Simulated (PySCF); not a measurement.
Caution: the restricted solution is unstable towards spin-unrestricted or complex orbitals, so a lower solution exists.

OS, SMILES `O=S` (charge 0, multiplicity 1)

The numbers are results of B3LYP-D3(BJ)/def2-TZVP (PySCF), not measurements.

- HOMO = -6.17 eV
- dipole moment = 1.57 D
- LUMO = -4.91 eV
- HOMO–LUMO gap = 1.26 eV
- total energy = -473.3845 Ha
- cost = roughly 3 core-seconds

Bonded distances (Å): O1–S2 1.491.
Charge 0, spin multiplicity 1.
